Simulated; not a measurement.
Input (PBE0/def2-TZVP single point on bent C2H+ as a restricted closed-shell singlet; the ion's ground state is a triplet, not computed here):

Input:
```yaml
crystal:
  periodic: [false, false, false]
  atoms:
    - {symbol: C, position_ang: [0.76197714, 0.16421155, 0.12929809]}
    - {symbol: C, position_ang: [-0.50086338, -0.15732525, -0.14166660]}
    - {symbol: H, position_ang: [-1.56668253, -0.04131782, 0.07421100]}
basis:
  gaussian:
    orbitals: def2-TZVP
hamiltonian:
  xc: {name: PBE0}
total_charge: 1
```

Output:

```
Functional definition: PBE0
integrals: 0.01 GiB planned
404 factors; their error is unknown
mean field: 0.11 GiB planned
mean field evaluation 1: about -2060.7280 eV, gradient 5.7e1 eV
mean field evaluation 2: about -2035.3339 eV, gradient 1.1e2 eV
mean field evaluation 4: about -2068.8413 eV, gradient 1.5e1 eV
mean field evaluation 8: about -2069.4681 eV, gradient 1.8e-1 eV
mean field evaluation 16: about -2069.4562 eV, gradient 7.9e-5 eV
mean field -2069.45618231 eV, -76.0511119721 hartree, gradient 7.0e-6 eV, S^2 0.000000; 1 other end points of the search recorded, 0 dependent functions left out
reference -2069.45620297 eV, -76.0511127314 hartree; 6, 6 occupied and 62, 62 virtual orbitals, 404 factors
Total energy: -2069.45620297 eV, -76.0511127314 hartree
```
